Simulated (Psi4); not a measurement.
# AlNH3O (SMILES [NH2][Al][OH]) at U-r2SCAN/def2-SVPD

What is the energy change on altering one bond length of AlNH3O at U-r2SCAN/def2-SVPD? 

Program for the calculation: Psi4 1.11.

### 1 The system as given

AlNH3O has 6 atoms, charge 0, and is taken as a doublet. SMILES: `[NH2][Al][OH]`. The coordinates come from a PBE0-D4/def2-TZVP relaxation. This is one conformer, not always the lowest.

Bond lengths: N1–Al2 1.769 Å, Al2–O3 1.705 Å, N1–H4 1.009 Å, N1–H5 1.006 Å, O3–H6 0.956 Å. Angles: N1–Al2–O3 116.1°, Al2–N1–H4 124.1°, Al2–N1–H5 125.0°, Al2–O3–H6 122.8°, H4–N1–H5 110.9°.

### 2 The energy at U-r2SCAN/def2-SVPD

Input file input.in:

```
memory 2200 MB

molecule {
  0 2
  N
  Al 1 1.769025
  O 2 1.705439 1 116.07671
  H 1 1.008658 2 124.12916 3 -0.00199
  H 1 1.006125 4 110.91983 2 179.99754
  H 3 0.95553 2 122.80363 1 -179.99891
  symmetry c1
}

set basis def2-SVPD
set reference uks
set puream true
set e_convergence 1e-09
set d_convergence 1e-08
set scf_type pk
set dft_radial_points 99
set dft_spherical_points 590
set maxiter 100

e_tot, wfn = energy("r2scan", return_wfn=True)
oeprop(wfn, "MULLIKEN_CHARGES", "LOWDIN_CHARGES", "MAYER_INDICES")
print_variables()
```

Run with:

```console
$ psi4 -i input.in -o input.out -n 1
```

input.out:

```text
[...]
  Running in c1 symmetry.
[...]
  Nuclear repulsion =   93.731226671658803
[...]
  Multiplicity = 2
[...]
  Nalpha       = 16
  Nbeta        = 15
[...]
    Number of basis functions: 91
[...]
   @UKS iter   1:  -373.44449439324751   -8.04002e-02   1.26231e-02 ADIIS/DIIS
[...]
   @UKS iter  14:  -374.00477750570838   -1.42109e-12   3.54063e-09 DIIS
[...]
   @S^2 Observed:                7.529858563E-01
[...]
    Orbital Energies [Eh]
    ---------------------
    Alpha Occupied:
       1A    -55.757182     2A    -18.953479     3A    -14.146673
       4A     -4.069232     5A     -2.612410     6A     -2.610553
       7A     -2.606342     8A     -0.924829     9A     -0.782477
      10A     -0.469321    11A     -0.444119    12A     -0.382581
      13A     -0.320843    14A     -0.293071    15A     -0.233794
      16A     -0.182993
    Alpha Virtual:
      17A     -0.038424    18A      0.007117    19A      0.019620
      20A      0.057145    21A      0.084205    22A      0.089265
      23A      0.105530    24A      0.117638    25A      0.127482
[...]
  @UKS Final Energy:  -374.00477750570838
   => Energetics <=
    Nuclear Repulsion Energy =             93.7312266716588027
    One-Electron Energy =                -703.4936111729552977
    Two-Electron Energy =                 270.9777935739815575
    DFT Exchange-Correlation Energy =     -35.2201865783934096
    Empirical Dispersion Energy =           0.0000000000000000
    VV10 Nonlocal Energy =                  0.0000000000000000
    Total Energy =                       -374.0047775057083754
  UHF NO Occupations:
  HONO-2 :   14  A 1.9995588
  HONO-1 :   15  A 1.9990579
[...]
 Multipole Moments:
 ------------------------------------------------------------------------------------
     Multipole            Electronic (a.u.)      Nuclear  (a.u.)        Total (a.u.)
 ------------------------------------------------------------------------------------
 L = 1.  Multiply by 2.5417464519 to convert [e a0] to [Debye]
 Dipole X            :         -0.0000108            0.0000230            0.0000123
 Dipole Y            :          1.0236649           -0.7350636            0.2886013
 Dipole Z            :          2.3154684           -2.2901287            0.0253398
 Magnitude           :                                                    0.2897116
[...]
  Mulliken Charges: (a.u.)
   Center  Symbol    Alpha    Beta     Spin     Total
       1     N     3.48466  3.44562  0.03904  0.06972
       2    AL     6.59119  5.77424  0.81696  0.63457
       3     O     4.45942  4.28875  0.17067 -0.74818
       4     H     0.54379  0.52424  0.01955 -0.06803
       5     H     0.52054  0.53589 -0.01534 -0.05643
       6     H     0.40039  0.43126 -0.03087  0.16835
   Total alpha = 16.00000, Total beta = 15.00000, Total charge =  0.00000
  Lowdin Charges: (a.u.)
   Center  Symbol    Alpha    Beta     Spin     Total
[...]
```

It took 34 s on 1 thread of Intel Xeon 6975P-C (Granite Rapids), shared host; peak memory 1.3 GiB.

### 3 The distorted shape: energy and forces at U-r2SCAN/def2-SVPD

Input file job.py:

```python
import psi4

psi4.set_memory('2200 MB')
psi4.set_num_threads(1)
psi4.set_output_file('output.dat', False)

geom = psi4.geometry("""
0 2
N
Al 1 1.769025
O 2 1.705439 1 116.07671
H 1 1.008658 2 124.12916 3 -0.00199
H 1 1.811 4 110.91982 2 179.99754
H 3 0.95553 2 122.80363 1 -179.99891
units angstrom
symmetry c1
no_reorient
no_com
""")

options = {'basis': 'def2-SVPD', 'reference': 'uks', 'puream': True, 'e_convergence': 1e-09, 'd_convergence': 1e-08, 'scf_type': 'pk', 'dft_radial_points': 99, 'dft_spherical_points': 590, 'maxiter': 100}
psi4.set_options(options)

e, wfn = psi4.gradient('r2scan', molecule=geom, return_wfn=True)
psi4.oeprop(wfn, 'WIBERG_LOWDIN_INDICES', 'DIPOLE', 'MULLIKEN_CHARGES', title='R2SCAN')
print('gradient / Eh bohr^-1')
print(e.np.round(6))
print(f'energy = {wfn.energy():.10f} Eh')
```

Run with:

```console
$ python job.py
```

output.dat:

```text
[...]
  Running in c1 symmetry.
[...]
  Nuclear repulsion =   91.203840864114156
[...]
  Multiplicity = 2
[...]
  Nalpha       = 16
  Nbeta        = 15
[...]
    Number of basis functions: 91
[...]
   @UKS iter   1:  -373.12480226049229    1.74940e-02   1.34206e-02 DIIS/ADIIS
[...]
   @UKS iter  23:  -373.86104008871558   -2.84217e-13   9.15141e-10 DIIS
[...]
   @S^2 Observed:                8.166485050E-01
[...]
  @UKS Final Energy:  -373.86104008871558
   => Energetics <=
    Nuclear Repulsion Energy =             91.2038408641141558
    One-Electron Energy =                -698.3935287059980510
    Two-Electron Energy =                 268.3621808502700787
    DFT Exchange-Correlation Energy =     -35.0335330971017243
    Empirical Dispersion Energy =           0.0000000000000000
    VV10 Nonlocal Energy =                  0.0000000000000000
    Total Energy =                       -373.8610400887155834
  UHF NO Occupations:
  HONO-2 :   14  A 1.9983662
  HONO-1 :   15  A 1.9684550
[...]
  -Total Gradient:
     Atom            X                  Y                   Z
    ------   -----------------  -----------------  -----------------
       1       -0.000000285830    -0.066076653272     0.038391349446
       2        0.000000071638    -0.016749070448    -0.000992311309
       3       -0.000000083471     0.007982116991    -0.001499706220
       4       -0.000000447595     0.002269796423     0.016510373802
       5        0.000000703443     0.069466268563    -0.046800347238
       6        0.000000038232     0.003157317864    -0.005291717220
[...]
 Multipole Moments:
 ------------------------------------------------------------------------------------
     Multipole            Electronic (a.u.)      Nuclear  (a.u.)        Total (a.u.)
 ------------------------------------------------------------------------------------
 L = 1.  Multiply by 2.5417464519 to convert [e a0] to [Debye]
 Dipole X            :         -0.0000188            0.0000315            0.0000127
 Dipole Y            :          0.4926528           -0.1375142            0.3551386
 Dipole Z            :          2.8465790           -2.7077766            0.1388024
 Magnitude           :                                                    0.3812997
[...]
  Mulliken Charges: (a.u.)
   Center  Symbol    Alpha    Beta     Spin     Total
       1     N     3.45770  3.74910 -0.29141 -0.20680
       2    AL     6.57881  5.73760  0.84121  0.68358
       3     O     4.44892  4.31005  0.13887 -0.75896
       4     H     0.56330  0.50099  0.06232 -0.06429
       5     H     0.54878  0.27266  0.27612  0.17855
       6     H     0.40249  0.42960 -0.02711  0.16791
   Total alpha = 16.00000, Total beta = 15.00000, Total charge = -0.00000
  Wiberg Bond Indices using Orthogonal Lowdin Orbitals:
[...]
```

The script printed:

```text
gradient / Eh bohr^-1
[[-0.0000e+00 -6.6077e-02  3.8391e-02]
 [ 0.0000e+00 -1.6749e-02 -9.9200e-04]
 [-0.0000e+00  7.9820e-03 -1.5000e-03]
 [-0.0000e+00  2.2700e-03  1.6510e-02]
 [ 1.0000e-06  6.9466e-02 -4.6800e-02]
 [ 0.0000e+00  3.1570e-03 -5.2920e-03]]
energy = -373.8610400887 Eh
```

Wall time 56 s (1 thread of Intel Xeon 6975P-C (Granite Rapids), shared host); peak memory 1.3 GiB.

### 4 Summary of results

Level: U-r2SCAN/def2-SVPD.

| quantity | value |
| --- | --- |
| first shape: total energy | -374.00478 Eh |
| first shape: dipole moment | 0.74 D |
| first shape: HOMO energy (highest over α and β) | -4.98 eV |
| first shape: LUMO energy (lowest over α and β) | -2.65 eV |
| first shape: ⟨S²⟩ | 0.753 |
| distorted shape: total energy | -373.86104 Eh |
| distorted shape: dipole moment | 0.97 D |
| distorted shape: HOMO energy (highest over α and β) | -5.09 eV |
| distorted shape: LUMO energy (lowest over α and β) | -3.93 eV |
| distorted shape: ⟨S²⟩ | 0.817 |
| distorted shape: largest force on an atom | 4.307 eV/Å |
| energy change with the N1–H5 bond stretched from 1.006 to 1.811 Å | 3.911 eV |

**Reading.** With the N1–H5 bond stretched from 1.006 to 1.811 Å the energy rises by 3.91 eV (90 kcal/mol). The first shape isn't relaxed at this level, so the change isn't measured from a minimum. Mulliken charges (distorted shape) run from -0.76 on O3 to +0.68 on Al2; in a basis this large or diffuse they mean little.
